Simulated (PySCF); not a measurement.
# C₃H₃F₃: core binding energies at several levels of theory, part 2 of 4

PySCF 2.14.0. Atoms count from 0. The steps go on from the part before.

## (5) X-ray photoelectron lines: PBE0, X2C

What the job is given:

```
{"job": {"kind": "xps", "xc": "PBE0"}, "charge": 0, "multiplicity": 1}
F      1.836772    -0.021142    -0.644172
C      0.830007    -0.108100     0.246780
C     -0.357063     0.822143     0.064604
C     -0.475492    -0.628652    -0.220222
F     -0.593704    -1.036503    -1.482025
F     -1.195569    -1.401152     0.598588
H      1.160962    -0.351575     1.262448
H     -0.839640     1.234116     0.954320
H     -0.310671     1.474037    -0.812167
```

Method: delta-SCF UKS PBE0, pcX-2 on the ionised atom, pcseg-1 elsewhere, spin-free X2C.

Log:

```text
ground state, core basis on atom 0 (F), 130 functions
  cycle   1  E = -415.36768655  |g| = 7.21e-01
  cycle   2  E = -415.27700111  |g| = 1.06e+00
  cycle   3  E = -415.45458520  |g| = 6.75e-02
  cycle   4  E = -415.45523279  |g| = 3.22e-02
  cycle   5  E = -415.45544755  |g| = 5.99e-03
  cycle   6  E = -415.45545576  |g| = 1.95e-03
  cycle   7  E = -415.45545634  |g| = 3.73e-04
  E(ground) = -415.45558372 Eh
hole in F 1s of atom 0
  cycle   1  E = -389.11271045  |g| = 2.59e+00
  cycle   2  E = -389.10145867  |g| = 2.07e+00
  cycle   3  E = -389.96085056  |g| = 3.62e-01
  cycle   4  E = -389.98808246  |g| = 2.10e-01
  cycle   5  E = -390.00699141  |g| = 2.85e-02
  cycle   6  E = -390.00719619  |g| = 1.46e-02
  cycle   7  E = -390.00727337  |g| = 2.33e-03
  cycle   8  E = -390.00727514  |g| = 7.26e-04
  cycle   9  E = -390.00727597  |g| = 1.78e-04
  E(ion) = -390.00745222 Eh   <S^2> = 0.7555   hole on atom = 1.000   binding energy = 692.479 eV
ground state, core basis on atom 1 (C), 130 functions
  cycle   1  E = -415.40941401  |g| = 9.41e-02
  cycle   2  E = -415.40842938  |g| = 1.08e-01
  cycle   3  E = -415.41025447  |g| = 1.56e-02
  cycle   4  E = -415.41029365  |g| = 3.75e-03
  cycle   5  E = -415.41029471  |g| = 3.34e-04
  E(ground) = -415.41041909 Eh
hole in C 1s of atom 1
  cycle   1  E = -404.08255461  |g| = 1.52e+00
  cycle   2  E = -403.45822970  |g| = 1.87e+00
  cycle   3  E = -404.57694546  |g| = 3.84e-01
  cycle   4  E = -404.61501375  |g| = 1.98e-01
  cycle   5  E = -404.62705058  |g| = 3.50e-02
  cycle   6  E = -404.62754309  |g| = 9.45e-03
  cycle   7  E = -404.62758855  |g| = 2.73e-03
  cycle   8  E = -404.62759482  |g| = 1.81e-03
  cycle   9  E = -404.62759728  |g| = 6.39e-04
  cycle  10  E = -404.62759791  |g| = 2.31e-04
  E(ion) = -404.62768514 Eh   <S^2> = 0.7659   hole on atom = 1.000   binding energy = 293.413 eV
ground state, core basis on atom 2 (C), 130 functions
  cycle   1  E = -415.40630802  |g| = 6.06e-02
  cycle   2  E = -415.40628292  |g| = 2.38e-02
  cycle   3  E = -415.40631961  |g| = 2.01e-02
  cycle   4  E = -415.40640387  |g| = 1.94e-03
  cycle   5  E = -415.40640289  |g| = 3.05e-04
  E(ground) = -415.40632583 Eh
hole in C 1s of atom 2
  cycle   1  E = -404.15103976  |g| = 1.52e+00
  cycle   2  E = -403.67870271  |g| = 1.70e+00
  cycle   3  E = -404.65658936  |g| = 3.42e-01
  cycle   4  E = -404.68865524  |g| = 1.86e-01
  cycle   5  E = -404.69911314  |g| = 3.29e-02
  cycle   6  E = -404.69951749  |g| = 8.58e-03
  cycle   7  E = -404.69955286  |g| = 2.18e-03
  cycle   8  E = -404.69955844  |g| = 1.60e-03
  cycle   9  E = -404.69955921  |g| = 5.35e-04
  cycle  10  E = -404.69955964  |g| = 1.43e-04
  E(ion) = -404.69949572 Eh   <S^2> = 0.7640   hole on atom = 1.000   binding energy = 291.348 eV
ground state, core basis on atom 3 (C), 130 functions
  cycle   1  E = -415.41456649  |g| = 6.50e-02
  cycle   2  E = -415.41449910  |g| = 3.65e-02
  cycle   3  E = -415.41466741  |g| = 2.15e-02
  cycle   4  E = -415.41475192  |g| = 2.42e-03
  cycle   5  E = -415.41475332  |g| = 3.08e-04
  E(ground) = -415.41484226 Eh
hole in C 1s of atom 3
  cycle   1  E = -404.01709024  |g| = 1.52e+00
  cycle   2  E = -403.25007231  |g| = 2.02e+00
  cycle   3  E = -404.50390126  |g| = 3.98e-01
  cycle   4  E = -404.54462824  |g| = 1.89e-01
  cycle   5  E = -404.55540132  |g| = 3.85e-02
  cycle   6  E = -404.55596477  |g| = 1.21e-02
  cycle   7  E = -404.55602742  |g| = 3.44e-03
  cycle   8  E = -404.55603408  |g| = 1.86e-03
  cycle   9  E = -404.55603752  |g| = 5.59e-04
  cycle  10  E = -404.55603716  |g| = 3.40e-04
  E(ion) = -404.55612981 Eh   <S^2> = 0.7660   hole on atom = 1.000   binding energy = 295.481 eV
ground state, core basis on atom 4 (F), 130 functions
  cycle   1  E = -415.45481539  |g| = 1.13e-01
  cycle   2  E = -415.45457506  |g| = 5.77e-02
  cycle   3  E = -415.45474169  |g| = 4.79e-02
  cycle   4  E = -415.45506986  |g| = 2.36e-03
  cycle   5  E = -415.45507048  |g| = 6.34e-04
  cycle   6  E = -415.45507053  |g| = 1.13e-04
  E(ground) = -415.45511175 Eh
hole in F 1s of atom 4
  cycle   1  E = -389.09855848  |g| = 2.59e+00
  cycle   2  E = -389.07472339  |g| = 2.09e+00
  cycle   3  E = -389.93584617  |g| = 4.06e-01
  cycle   4  E = -389.96618946  |g| = 2.66e-01
  cycle   5  E = -389.99163092  |g| = 3.48e-02
  cycle   6  E = -389.99195229  |g| = 1.60e-02
  cycle   7  E = -389.99206050  |g| = 2.28e-03
  cycle   8  E = -389.99206273  |g| = 8.32e-04
  cycle   9  E = -389.99206272  |g| = 3.30e-04
  E(ion) = -389.99209275 Eh   <S^2> = 0.7556   hole on atom = 1.000   binding energy = 692.884 eV
ground state, core basis on atom 5 (F), 130 functions
  cycle   1  E = -415.45415534  |g| = 1.27e-01
  cycle   2  E = -415.45331826  |g| = 1.03e-01
  cycle   3  E = -415.45467300  |g| = 4.19e-02
  cycle   4  E = -415.45493942  |g| = 3.66e-03
  cycle   5  E = -415.45494159  |g| = 6.94e-04
  cycle   6  E = -415.45494324  |g| = 1.06e-04
  E(ground) = -415.45469957 Eh
hole in F 1s of atom 5
  cycle   1  E = -389.09751767  |g| = 2.59e+00
  cycle   2  E = -389.03217810  |g| = 2.11e+00
  cycle   3  E = -389.92197820  |g| = 4.44e-01
  cycle   4  E = -389.96201401  |g| = 2.87e-01
  cycle   5  E = -389.99196145  |g| = 3.95e-02
  cycle   6  E = -389.99238321  |g| = 1.81e-02
  cycle   7  E = -389.99252244  |g| = 2.36e-03
  cycle   8  E = -389.99252477  |g| = 8.31e-04
  cycle   9  E = -389.99252441  |g| = 2.93e-04
  E(ion) = -389.99234937 Eh   <S^2> = 0.7557   hole on atom = 1.000   binding energy = 692.866 eV
```

It took 28 s on 1 thread of Arm Neoverse V2, shared host; peak memory 0.5 GiB.

Binding energies by hole, beside the orbital energy of the ground state; the difference holds orbital relaxation and, for a density functional, its self-interaction error:

| hole | stands for | environment | ΔSCF (eV) | −ε (eV) | ⟨S²⟩ |
| --- | --- | --- | --- | --- | --- |
| F1s on F0 | F0 | fluorine on an sp3 carbon | 692.48 | 675.0 | 0.756 |
| C1s on C1 | C1 | three-membered-ring carbon bearing a halogen | 293.41 | 281.3 | 0.766 |
| C1s on C2 | C2 | three-membered-ring carbon | 291.35 | 279.3 | 0.764 |
| C1s on C3 | C3 | three-membered-ring carbon bearing a halogen | 295.48 | 283.2 | 0.766 |
| F1s on F4 | F4 | fluorine of a CF2 group | 692.88 | 675.4 | 0.756 |
| F1s on F5 | F5 | fluorine of a CF2 group | 692.87 | 675.4 | 0.756 |

## (6) X-ray photoelectron lines: PBE, X2C

Settings changed since step 5:

```diff
@@ -1,2 +1,2 @@
-{"job": {"kind": "xps", "xc": "PBE0"}, "charge": 0, "multiplicity": 1}
+{"job": {"kind": "xps", "xc": "PBE"}, "charge": 0, "multiplicity": 1}
 F      1.836772    -0.021142    -0.644172
```

Level: delta-SCF UKS PBE, pcX-2 on the ionised atom, pcseg-1 elsewhere, spin-free X2C.

Log:

```text
ground state, core basis on atom 0 (F), 130 functions
  cycle   1  E = -415.36964995  |g| = 7.17e-01
  cycle   2  E = -415.16760711  |g| = 1.34e+00
  cycle   3  E = -415.45100545  |g| = 1.28e-01
  cycle   4  E = -415.45403448  |g| = 5.12e-02
  cycle   5  E = -415.45455021  |g| = 1.24e-02
  cycle   6  E = -415.45458187  |g| = 3.98e-03
  cycle   7  E = -415.45458378  |g| = 1.03e-03
  cycle   8  E = -415.45458387  |g| = 2.62e-04
  E(ground) = -415.45478921 Eh
hole in F 1s of atom 0
  cycle   1  E = -389.11967724  |g| = 2.61e+00
  cycle   2  E = -388.06995632  |g| = 2.69e+00
  cycle   3  E = -389.63888488  |g| = 9.17e-01
  cycle   4  E = -389.92490516  |g| = 4.93e-01
  cycle   5  E = -390.01210581  |g| = 1.28e-01
  cycle   6  E = -390.01557359  |g| = 7.32e-02
  cycle   7  E = -390.01753341  |g| = 9.17e-03
  cycle   8  E = -390.01756591  |g| = 3.52e-03
  cycle   9  E = -390.01757035  |g| = 1.27e-03
  cycle  10  E = -390.01757121  |g| = 2.27e-04
  E(ion) = -390.01785753 Eh   <S^2> = 0.7545   hole on atom = 1.000   binding energy = 692.174 eV
ground state, core basis on atom 1 (C), 130 functions
  cycle   1  E = -415.40826268  |g| = 1.03e-01
  cycle   2  E = -415.40576266  |g| = 1.44e-01
  cycle   3  E = -415.40899181  |g| = 3.01e-02
  cycle   4  E = -415.40912999  |g| = 8.21e-03
  cycle   5  E = -415.40914362  |g| = 8.42e-04
  cycle   6  E = -415.40914335  |g| = 2.31e-04
  E(ground) = -415.40935560 Eh
hole in C 1s of atom 1
  cycle   1  E = -404.10063029  |g| = 1.53e+00
  cycle   2  E = -402.48878470  |g| = 2.48e+00
  cycle   3  E = -404.55242980  |g| = 5.19e-01
  cycle   4  E = -404.60330410  |g| = 3.72e-01
  cycle   5  E = -404.64341622  |g| = 8.92e-02
  cycle   6  E = -404.64652271  |g| = 2.33e-02
  cycle   7  E = -404.64676336  |g| = 5.59e-03
  cycle   8  E = -404.64677186  |g| = 2.98e-03
  cycle   9  E = -404.64677399  |g| = 5.90e-04
  cycle  10  E = -404.64677458  |g| = 3.54e-04
  E(ion) = -404.64693684 Eh   <S^2> = 0.7623   hole on atom = 1.000   binding energy = 292.860 eV
ground state, core basis on atom 2 (C), 130 functions
  cycle   1  E = -415.40558990  |g| = 7.55e-02
  cycle   2  E = -415.40536130  |g| = 4.23e-02
  cycle   3  E = -415.40537892  |g| = 4.17e-02
  cycle   4  E = -415.40571105  |g| = 4.37e-03
  cycle   5  E = -415.40571668  |g| = 9.02e-04
  cycle   6  E = -415.40571577  |g| = 1.05e-04
  E(ground) = -415.40566247 Eh
hole in C 1s of atom 2
  cycle   1  E = -404.16684177  |g| = 1.53e+00
  cycle   2  E = -402.92952577  |g| = 2.23e+00
  cycle   3  E = -404.61428411  |g| = 5.35e-01
  cycle   4  E = -404.66655177  |g| = 3.98e-01
  cycle   5  E = -404.71472901  |g| = 7.35e-02
  cycle   6  E = -404.71674017  |g| = 2.31e-02
  cycle   7  E = -404.71694748  |g| = 6.33e-03
  cycle   8  E = -404.71695904  |g| = 2.49e-03
  cycle   9  E = -404.71696222  |g| = 4.78e-04
  E(ion) = -404.71692503 Eh   <S^2> = 0.7611   hole on atom = 1.000   binding energy = 290.855 eV
ground state, core basis on atom 3 (C), 130 functions
  cycle   1  E = -415.41298079  |g| = 8.01e-02
  cycle   2  E = -415.41252914  |g| = 6.13e-02
  cycle   3  E = -415.41293416  |g| = 4.01e-02
  cycle   4  E = -415.41322188  |g| = 5.08e-03
  cycle   5  E = -415.41322441  |g| = 9.26e-04
  cycle   6  E = -415.41322713  |g| = 1.74e-04
  E(ground) = -415.41334853 Eh
hole in C 1s of atom 3
  cycle   1  E = -404.03826584  |g| = 1.53e+00
  cycle   2  E = -401.02095419  |g| = 3.09e+00
  cycle   3  E = -404.38336539  |g| = 7.33e-01
  cycle   4  E = -404.48861870  |g| = 5.28e-01
  cycle   5  E = -404.57208576  |g| = 1.33e-01
  cycle   6  E = -404.57755776  |g| = 5.05e-02
  cycle   7  E = -404.57837723  |g| = 1.77e-02
  cycle   8  E = -404.57847629  |g| = 4.21e-03
  cycle   9  E = -404.57848335  |g| = 1.16e-03
  cycle  10  E = -404.57848432  |g| = 5.38e-04
  cycle  11  E = -404.57848476  |g| = 1.32e-04
  E(ion) = -404.57861256 Eh   <S^2> = 0.7622   hole on atom = 1.000   binding energy = 294.828 eV
ground state, core basis on atom 4 (F), 130 functions
  cycle   1  E = -415.45369453  |g| = 1.41e-01
  cycle   2  E = -415.45265971  |g| = 9.70e-02
  cycle   3  E = -415.45290515  |g| = 8.89e-02
  cycle   4  E = -415.45406138  |g| = 6.14e-03
  cycle   5  E = -415.45406801  |g| = 1.33e-03
  cycle   6  E = -415.45406689  |g| = 2.78e-04
  E(ground) = -415.45416194 Eh
hole in F 1s of atom 4
  cycle   1  E = -389.10643588  |g| = 2.61e+00
  cycle   2  E = -388.28709550  |g| = 2.62e+00
  cycle   3  E = -389.72737281  |g| = 8.07e-01
  cycle   4  E = -389.90529801  |g| = 5.10e-01
  cycle   5  E = -389.99971907  |g| = 1.05e-01
  cycle   6  E = -390.00190180  |g| = 6.59e-02
  cycle   7  E = -390.00360278  |g| = 6.78e-03
  cycle   8  E = -390.00362141  |g| = 2.12e-03
  cycle   9  E = -390.00362309  |g| = 5.69e-04
  cycle  10  E = -390.00362299  |g| = 2.24e-04
  E(ion) = -390.00370729 Eh   <S^2> = 0.7545   hole on atom = 1.000   binding energy = 692.542 eV
ground state, core basis on atom 5 (F), 130 functions
  cycle   1  E = -415.45340857  |g| = 1.48e-01
  cycle   2  E = -415.45156011  |g| = 1.27e-01
  cycle   3  E = -415.45294712  |g| = 8.49e-02
  cycle   4  E = -415.45405475  |g| = 6.98e-03
  cycle   5  E = -415.45406137  |g| = 1.54e-03
  cycle   6  E = -415.45406168  |g| = 2.14e-04
  E(ground) = -415.45377058 Eh
hole in F 1s of atom 5
  cycle   1  E = -389.10597944  |g| = 2.61e+00
  cycle   2  E = -388.12773519  |g| = 2.69e+00
  cycle   3  E = -389.63753500  |g| = 9.26e-01
  cycle   4  E = -389.90583652  |g| = 5.27e-01
  cycle   5  E = -389.99882266  |g| = 1.28e-01
  cycle   6  E = -390.00277190  |g| = 7.08e-02
  cycle   7  E = -390.00478301  |g| = 7.53e-03
  cycle   8  E = -390.00480275  |g| = 3.03e-03
  cycle   9  E = -390.00480610  |g| = 1.02e-03
  cycle  10  E = -390.00480672  |g| = 2.07e-04
  E(ion) = -390.00462161 Eh   <S^2> = 0.7546   hole on atom = 1.000   binding energy = 692.507 eV
```

Wall time 15 s (1 thread of Arm Neoverse V2, shared host); peak memory 0.5 GiB.

Binding energies by hole, beside the orbital energy of the ground state; the difference holds orbital relaxation and, for a density functional, its self-interaction error:

| hole | stands for | environment | ΔSCF (eV) | −ε (eV) | ⟨S²⟩ |
| --- | --- | --- | --- | --- | --- |
| F1s on F0 | F0 | fluorine on an sp3 carbon | 692.17 | 661.0 | 0.754 |
| C1s on C1 | C1 | three-membered-ring carbon bearing a halogen | 292.86 | 271.8 | 0.762 |
| C1s on C2 | C2 | three-membered-ring carbon | 290.86 | 269.9 | 0.761 |
| C1s on C3 | C3 | three-membered-ring carbon bearing a halogen | 294.83 | 273.7 | 0.762 |
| F1s on F4 | F4 | fluorine of a CF2 group | 692.54 | 661.3 | 0.755 |
| F1s on F5 | F5 | fluorine of a CF2 group | 692.51 | 661.3 | 0.755 |

(Continued in part 3 of 4.)
